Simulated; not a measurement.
**Sr₂Si₃: from a trial structure to a relaxed crystal**

These are results of DFT PBE, scalar-relativistic, plane waves, PAW, not measurements. Cutoff 420 eV, Γ-centred k mesh, Gaussian smearing, no spin polarisation in the final step.

The start puts Sr₂Si₃ on the corundum structure type (R-3c, No. 167), with Sr in place of Al, Si in place of O, at a guessed volume.

```
Sr Si
1.0
     3.53641    2.04175    6.43680
    -3.53641    2.04175    6.43680
     0.00000   -4.08350    6.43680
Sr Si
4 6
Cartesian
  0.0000 0.0000 16.4559
  0.0000 0.0000 12.5097
  0.0000 0.0000 2.8545
  0.0000 0.0000 6.8007
  -1.3704 -2.0417 8.0460
  2.4534 -0.1659 8.0460
  -1.0830 2.2076 8.0460
  1.3704 2.0417 11.2644
  -2.4534 0.1659 11.2644
  1.0830 -2.2076 11.2644
```

Cell and atoms relax at zero pressure; the relaxation can't lower the symmetry of the start. After a coarse first stage the cell is made exact in the group found at 0.06 Å.

The zero of energy is the elements' standard structures at the same level; no fitted shifts are applied.

Q: What does it relax into?

A: It keeps R-3c (No. 167), but not the shape of the type it started on. Conventional cell: a = 7.132 Å, c = 21.974 Å. Around Sr lie 6 Si at 3.10–3.28 Å; Si is coordinated by 2 Si at 2.34 Å.

```xyz
10
Lattice="3.5659 2.0588 7.3247 -3.5659 2.0588 7.3247 0.0000 -4.1175 7.3247" Properties=species:S:1:pos:R:3 pbc="T T T"
Sr    0.0000    0.0000   19.4690
Sr    0.0000    0.0000   13.4921
Sr    0.0000    0.0000    2.5051
Sr    0.0000    0.0000    8.4820
Si    1.3525    0.0000   16.4806
Si   -0.6762    1.1713   16.4806
Si   -0.6762   -1.1713   16.4806
Si   -1.3525    0.0000    5.4935
Si    0.6762   -1.1713    5.4935
Si    0.6762    1.1713    5.4935
```

Q: What are its volume, energy, density and gap?

A: The volume per atom is 32.26 Å³, the density is 2.67 g/cm³ and the energy over the elements is -0.11 eV/atom. The gap on the 6×6×6 mesh is 0 eV (a metal).

The final run used a 6×6×6 mesh on its 10-atom cell and 0.10 eV smearing. For metals, differences of a few meV/atom aren't resolved. A structure relaxed within its symmetry needn't be a true minimum.

Cost: 4 runs of about 4.6 core-minutes in all, on Arm Neoverse V1 (shared hosts).